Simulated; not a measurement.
One group Y is varied and pulled off as a radical: Y-Sb(OH)2. All species are isolated molecules in the gas phase. Each species was relaxed from one start; no search for lower structures was made at this level. In the def2 sets, heavy atoms carry core potentials. Strings in code marks are SMILES. Quantity: electronic energy of homolysis of the metal–ligand bond (relaxed doublet parts, no counterpoise, zero-point or spin–orbit term). Level 1: PBE-D3(BJ)/def2-TZVP // B3LYP-D3(BJ)/def2-SVP. Level 2: frozen-core CCSD(T)/def2-TZVPP // B3LYP-D3(BJ)/def2-SVP.

```tsv
case	level 1 (kcal/mol)	level 2 (kcal/mol)
allyl: `C=C[CH2][Sb]([OH])[OH]`	47.9	50.9
tert-butyl: `C[C](C)(C)[Sb]([OH])[OH]`	54.0	withheld
trifluoromethyl: `[OH][Sb]([OH])[C](F)(F)F` (H–O–Sb–O torsion 53°, O–Sb–O–H torsion 98°)	58.1	59.2
but-3-enyl: `C=CC[CH2][Sb]([OH])[OH]`	60.9	63.0
methyl: `[CH3][Sb]([OH])[OH]` (O–Sb–O–H torsion -90°, O–Sb–O–H torsion -51°)	65.1	65.2
phenyl: `[OH][Sb]([OH])[c]1ccccc1`	72.0	77.5
```

Task: Fit level 2 = a + b·x to the 5 complete rows by least squares, with x = level 1 in kcal/mol. Give a, b and the rms residual, and predict the withheld value.

Result: Means of the 5 rows: x̄ = 60.8, ȳ = 63.16 kcal/mol. Σ(x − x̄)² = 317.64 and Σ(x − x̄)(y − ȳ) = 338.21, so b = 1.065 and a = ȳ − b·x̄ = -1.59 kcal/mol. The rms residual is 1.77 kcal/mol. At x = 54 the line gives 55.9 kcal/mol. The run for tert-butyl: `C[C](C)(C)[Sb]([OH])[OH]` gave 59.7 kcal/mol, so the line is off by 3.8 kcal/mol, more than twice the rms residual.

Codes: unnamed code.
